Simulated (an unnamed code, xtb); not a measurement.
## Two isomers of C3H7F

Structure a is `CC(C)F`, a singlet and structure b is `CCCF`, a singlet. Both are isolated molecules in the gas phase, relaxed with B3LYP-D3(BJ)/def2-SVP, each in the lowest conformer that the search found.

a (Å):

```yaml
atoms:
  - { symbol: C, position_ang: [0.2717, 0.4778, -2.8315] }
  - { symbol: C, position_ang: [-0.4340, 0.0309, -1.5642] }
  - { symbol: C, position_ang: [-1.7848, 0.6881, -1.3468] }
  - { symbol: F, position_ang: [-0.6232, -1.3505, -1.6305] }
  - { symbol: H, position_ang: [-0.3607, 0.2795, -3.7115] }
  - { symbol: H, position_ang: [0.4915, 1.5562, -2.7957] }
  - { symbol: H, position_ang: [1.2195, -0.0670, -2.9560] }
  - { symbol: H, position_ang: [0.2167, 0.2176, -0.6894] }
  - { symbol: H, position_ang: [-2.4478, 0.4919, -2.2045] }
  - { symbol: H, position_ang: [-2.2643, 0.2902, -0.4400] }
  - { symbol: H, position_ang: [-1.6744, 1.7778, -1.2334] }
```

b (Å):

| atom | x (Å) | y (Å) | z (Å) |
| --- | --- | --- | --- |
| C | 0.1731 | 1.2898 | -2.3317 |
| C | -0.7563 | 0.5814 | -1.3479 |
| C | -1.4954 | -0.5901 | -1.9666 |
| F | -0.5948 | -1.5346 | -2.4339 |
| H | -0.3916 | 1.7159 | -3.1779 |
| H | 0.7234 | 2.1103 | -1.8462 |
| H | 0.9073 | 0.5810 | -2.7432 |
| H | -1.5096 | 1.2834 | -0.9482 |
| H | -0.1814 | 0.2135 | -0.4804 |
| H | -2.1553 | -1.0800 | -1.2291 |
| H | -2.1141 | -0.2593 | -2.8213 |

Quicker runs give these differences E(b) − E(a): GFN2-xTB +0.120 eV; HF/STO-3G +0.114 eV (at GFN2-xTB geometries); r2SCAN-D4/def2-SVP +0.208 eV (at GFN2-xTB geometries).

**Question.** Estimate E(b) − E(a) at the level CCSD(T)/def2-SVP + ΔMP2/def2-TZVPP.

**Answer.** Calculated at CCSD(T)/def2-SVP + ΔMP2/def2-TZVPP: E(b) − E(a) = +0.185 eV, so structure a lies lower.

The same difference at several levels:

| level | geometry | E(b) − E(a) (eV) | departure from the last row (eV) | job, with rough time for the two |
| --- | --- | --- | --- | --- |
| GFN2-xTB | GFN2-xTB | +0.120 | −0.066 | optimisation |
| HF/STO-3G | GFN2-xTB | +0.114 | −0.071 | single point, 0.28 s |
| r2SCAN-D4/def2-SVP | GFN2-xTB | +0.208 | +0.023 | single point, 4 s |
| B3LYP-D3(BJ)/def2-SVP | B3LYP-D3(BJ)/def2-SVP | +0.175 | −0.010 | optimisation, 19 s |
| HF/def2-SVP | B3LYP-D3(BJ)/def2-SVP | +0.160 | −0.025 | part of the CCSD(T) run |
| MP2/def2-SVP | B3LYP-D3(BJ)/def2-SVP | +0.173 | −0.013 | part of the CCSD(T) run |
| CCSD(T)/def2-SVP | B3LYP-D3(BJ)/def2-SVP | +0.170 | −0.015 | single point |
| CCSD(T)/def2-SVP + ΔMP2/def2-TZVPP | B3LYP-D3(BJ)/def2-SVP | +0.185 |  | single point, 22 s |

As drawn, both hold the same kinds of bond in the same numbers. Structure a has 2 methyl groups, b 1.

The levels shown agree on the order. The largest departure from CCSD(T)/def2-SVP + ΔMP2/def2-TZVPP is that of HF/STO-3G, 0.071 eV. The last row adds to CCSD(T) the change of the MP2 difference between the two basis sets, here +0.015 eV.

With harmonic frequencies from B3LYP-D3(BJ)/def2-SVP (ideal gas, rigid rotor, one conformer each, 298.15 K, 1 atm): the zero-point term adds +0.023 eV; ΔH is +0.207 and ΔG +0.202 eV.

Tabulated enthalpies of formation at 298 K are −293.5 kJ/mol for a (CRC Handbook of Chemistry and Physics) and −285.9 kJ/mol for b (CRC Handbook of Chemistry and Physics), a difference of +0.079 eV. Calculated less tabulated ΔH, with the same thermal term: GFN2-xTB +0.063, HF/STO-3G +0.058, r2SCAN-D4/def2-SVP +0.151, B3LYP-D3(BJ)/def2-SVP +0.118, HF/def2-SVP +0.104, MP2/def2-SVP +0.116, CCSD(T)/def2-SVP +0.113, CCSD(T)/def2-SVP + ΔMP2/def2-TZVPP +0.128 eV. Handbook values carry no stated uncertainty, so the miss of the last row may lie with the table, the conformer or the calculation. The tabulated value for a is in doubt: an AI review judged that it may be dated, estimated or meant for another form of the compound.

The correlated steps freeze 4 core orbitals. Mirror images aren't counted in ΔG. Programs: unnamed code, xtb 6.7.1; the last row on 1 thread of INTEL(R) XEON(R) PLATINUM 8581C CPU @ 2.10GHz (Emerald Rapids) on a shared host.

Wall times with 11 atoms in the input: unnamed code (12 runs), 0.14 s to 1.7 min each. They ran on one thread of Intel Xeon Platinum 8581C (Emerald Rapids). The machines were shared, and the unnamed code was a development build.
